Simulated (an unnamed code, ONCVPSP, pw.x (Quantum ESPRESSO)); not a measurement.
## Equation-of-state test of one ONCV potential (Cm (Z = 96))

ONCVPSP 4.0.1 input, shortened (lines: element, Z, core and valence counts, functional; n l f; lmax; l rc ep ncon nbas qcut; lloc lpopt rc5 dvloc0; l nproj debl; icmod fcfact rcfact), PBE, scalar-relativistic:

```
  Cm 96.00   13    6        4      upf
    1    0    2.00
    2    0    2.00
    2    1    6.00
    3    0    2.00
    3    1    6.00
    3    2   10.00
    4    0    2.00
    4    1    6.00
    4    2   10.00
    4    3   14.00
    5    0    2.00
    5    1    6.00
    5    2   10.00
    5    3    7.00
    6    0    2.00
    6    1    6.00
    6    2    1.00
    7    0    1.00
    7    1    1.00
    3
    0    1.75    0.00    4    7    5.30
    1    3.30    0.00    3    7    5.30
    2    3.35    0.00    4    8    3.90
    3    1.50    0.00    3    8   11.00
    4    4    1.30    0.00
    0    2    3.50
    1    2    2.10
    2    2    1.50
    3    2    2.30
    0    0.00    0.00
```

Crystal test: fcc Cm in pw.x 7.5, no spin, 12³ k-points, Fermi–Dirac smearing 0.01 Ry, cutoffs 125/500 Ry. The reference is all-electron LAPW (unnamed code) with the same functional, mesh and smearing; V0 and B0 come from Birch–Murnaghan fits to the pressures at five volumes. Errors are pseudo minus all-electron; Δ is the rms difference of the E(V) curves that follow from these fits, minima aligned, over ±6 % about the mean V0. Mesh and smearing are coarse, so the numbers serve the comparison and aren't converged zero-temperature values; the lattice is a test structure that the element need not adopt. Spin polarisation and strong correlation are left out, which matters for this element.

The all-electron pressure does not pass through zero within these volumes, so pressures are compared.

How far does the potential miss the all-electron equation of state?

mean pressure error (GPa): +0.93.

| V (Å³/atom) | P all-electron (GPa) | P pseudo (GPa) |
| --- | --- | --- |
| 28.474 | -12.41 | -10.86 |
| 29.224 | -12.18 | -11.01 |
| 29.973 | -11.93 | -11.06 |
| 30.722 | -11.68 | -11.06 |
| 31.472 | -11.41 | -10.97 |

At the middle volume, how do free energy and pressure move when the wave cutoff is lowered (ecutrho kept at four times it)?

| cutoff (Ry) | shift of F (meV/atom) | shift of P (GPa) |
| --- | --- | --- |
| 56 | +24569.7 | -410.53 |
| 75 | +3703.8 | -120.56 |
| 100 | +76.3 | -5.50 |

The run at the middle volume (72 k-points, 14 iterations) took about 54 s on one core of a shared host (AMD EPYC 9R45 96-Core Processor, 96 threads, 376 GiB, load 36).
